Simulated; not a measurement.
## Nudged elastic band run: H$_{2}$O$_{2}$Si

Input:

```yaml
crystal:
  periodic: [false, false, false]
  atoms:
    - { symbol: O, position_ang: [-1.454739, -0.104443, -0.278834] }
    - { symbol: Si, position_ang: [-0.217443, -0.805352, 0.578367] }
    - { symbol: O, position_ang: [1.033363, 0.191393, 0.06465] }
    - { symbol: H, position_ang: [-1.214638, 0.650805, -0.833806] }
    - { symbol: H, position_ang: [1.903457, -0.006002, 0.428223] }
basis:
  gaussian: { orbitals: def2-SVP }
hamiltonian:
  xc: pbe0
  dispersion: d4
neb:
  order_check: false
  images: 5
  f_tol: 0.05
  max_iterations: 60
  final_atoms:
    - { symbol: O, position_ang: [-1.09083706, 0.38872731, -0.59331805] }
    - { symbol: Si, position_ang: [-0.16450268, -0.57297604, 0.40306373] }
    - { symbol: O, position_ang: [1.2979632, 0.17857863, 0.1350647] }
    - { symbol: H, position_ang: [-2.02232405, 0.14361865, -0.61159936] }
    - { symbol: H, position_ang: [2.02970059, -0.21154755, 0.62538899] }
  initial_path:
    images:
      - { positions_ang: [[-1.454739, -0.104443, -0.278834], [-0.217443, -0.805352, 0.578367], [1.033363, 0.191393, 0.06465], [-1.214638, 0.650805, -0.833806], [1.903457, -0.006002, 0.428223]] }
      - { positions_ang: [[-1.43939087, -0.00616115, -0.2028982], [-0.19431929, -0.78170267, 0.46757691], [1.07012195, 0.21776807, 0.15354925], [-1.3352944, 0.55101022, -0.90721958], [1.94888261, -0.05451346, 0.44759161]] }
      - { positions_ang: [[-1.42404274, 0.0921207, -0.12696239], [-0.17119559, -0.75805334, 0.35678681], [1.1068809, 0.24414313, 0.24244851], [-1.4559508, 0.45121543, -0.98063315], [1.99430822, -0.10302493, 0.46696022]] }
      - { positions_ang: [[-1.4086946, 0.19040256, -0.05102659], [-0.14807188, -0.73440401, 0.24599672], [1.14363985, 0.2705182, 0.33134776], [-1.5766072, 0.35142065, -1.05404673], [2.03973382, -0.15153639, 0.48632884]] }
      - { positions_ang: [[-1.30274209, 0.25651081, -0.23179041], [-0.15354881, -0.68059469, 0.29835239], [1.19508097, 0.23987168, 0.26592007], [-1.72517948, 0.28215331, -0.90656427], [2.03638941, -0.17154011, 0.53268222]] }
      - { positions_ang: [[-1.19678958, 0.32261906, -0.41255423], [-0.15902575, -0.62678536, 0.35070806], [1.24652209, 0.20922516, 0.20049239], [-1.87375177, 0.21288598, -0.75908182], [2.033045, -0.19154383, 0.57903561]] }
      - { positions_ang: [[-1.09083706, 0.38872731, -0.59331805], [-0.16450268, -0.57297604, 0.40306373], [1.2979632, 0.17857863, 0.1350647], [-2.02232405, 0.14361865, -0.61159936], [2.02970059, -0.21154755, 0.62538899]] }
```

Command:

```bash
$ dft run input.yaml --threads 1 --pin off --max-ram 2048MiB --backend cpu --events-out ev --progress --plain --runs-dir out
```

Output, in part (warnings, iteration lines, the closing report on the highest movable image, with atoms numbered from 0):

```
NEB end point (image 0): max|allowed force component| = 1.057e-2 eV/Å (the criterion of neb.relax_end_points is 1.000e-2)
NEB end point (image 6): max|allowed force component| = 9.276e-3 eV/Å (the criterion of neb.relax_end_points is 1.000e-2)
NEB iter   1: max|band force component| = 1.592e1 eV/Å  barrier→ = 1.8495 eV  barrier← = 1.7760 eV  Δτ_max = 0.1447 Å  (157 SCF iters)
NEB iter   2: max|band force component| = 1.842e0 eV/Å  barrier→ = 0.4099 eV  barrier← = 0.3364 eV  Δτ_max = 0.0451 Å  (133 SCF iters)
NEB iter   3: max|band force component| = 7.218e-1 eV/Å  barrier→ = 0.3437 eV  barrier← = 0.2702 eV  Δτ_max = 0.0347 Å  (119 SCF iters)
NEB iter   4: max|band force component| = 2.705e-1 eV/Å  barrier→ = 0.3324 eV  barrier← = 0.2590 eV  CI = image 3  Δτ_max = 0.0466 Å  (119 SCF iters)
NEB iter   5: max|band force component| = 2.073e-1 eV/Å  barrier→ = 0.3272 eV  barrier← = 0.2538 eV  CI = image 3  Δτ_max = 0.0466 Å  (120 SCF iters)
NEB iter   6: max|band force component| = 2.019e-1 eV/Å  barrier→ = 0.3201 eV  barrier← = 0.2466 eV  CI = image 3  Δτ_max = 0.0413 Å  (123 SCF iters)
NEB iter   7: max|band force component| = 9.147e-2 eV/Å  barrier→ = 0.3158 eV  barrier← = 0.2423 eV  CI = image 3  Δτ_max = 0.0136 Å  (120 SCF iters)
NEB iter   8: max|band force component| = 2.716e-2 eV/Å  barrier→ = 0.3152 eV  barrier← = 0.2418 eV  CI = image 3  Δτ_max = 0.0000 Å  (241 SCF iters)
Total energy: -11991.92583228 eV, -440.6951459172 hartree
Atom 0 at    -1.329772     0.210704    -0.153763 Å, force     0.016104    -0.010230    -0.003060 eV/Å
Atom 1 at    -0.093670    -0.805823     0.268490 Å, force    -0.001843     0.005676     0.004835 eV/Å
Atom 2 at     1.192852     0.262540     0.268500 Å, force    -0.007132    -0.004901     0.003085 eV/Å
Atom 3 at    -1.734954     0.393824    -1.003023 Å, force    -0.013826     0.007900    -0.004095 eV/Å
Atom 4 at     2.015543    -0.134844     0.578396 Å, force     0.006698     0.001556    -0.000765 eV/Å
Dipole moment:     0.120042    -0.095820    -0.222597 e Å
```

The forces met the threshold. A vibrational analysis at the climbing image gives one clearly imaginary mode, 521i cm⁻¹: a first-order saddle point.

Final band (atoms are numbered from 1 in the order of the input):

```
image  path coordinate (Å)  energy (eV)  dihedral H4–O1–Si2–O3 (°)
    0                 0.00         0.00                          0
    1                 0.30         0.06                         13
    2                 0.61         0.21                         50
    3                 0.91         0.32                         96
    4                 1.16         0.25                        128
    5                 1.41         0.13                        156
    6                 1.66         0.07                       -180
```

Time of the run: 45 s on 1 thread of Arm Neoverse V2, with other jobs on the host, peak memory 0.1 GiB.
